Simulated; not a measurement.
For Ga₂O₃ (C2/m, No. 12), PBE (plane waves, PAW) gives:

- equilibrium volume per atom: 10.97 Å³/atom
- electronic dielectric constant ε∞: 4.22
- Voigt–Reuss–Hill shear modulus: 69.1 GPa
- formation enthalpy: -1.822 eV/atom

### Question
What does r²SCAN (plane waves, PAW) give for the same quantities?

### Answer

- equilibrium volume per atom: 10.50 Å³/atom (falls by 4.3 %)
- high-frequency dielectric constant: 3.77 (falls by 11 %)
- Voigt–Reuss–Hill shear modulus: 79.9 GPa (goes up by 16 %)
- formation enthalpy: -2.087 eV/atom (moves by -0.265 eV/atom)

Changes are worked out from the printed values.

Unless a cell is named, each level is at its own relaxed cell (PBE 10.97, r²SCAN 10.50 Å³/atom).

The relaxations kept the C2/m symmetry. Phonons at Γ show no imaginary mode under PBE or r²SCAN, so the structure is stable against distortions within the primitive cell. The program's density-functional and Hartree–Fock values are scalar-relativistic unless marked +SOC, with PAW data made under PBE.
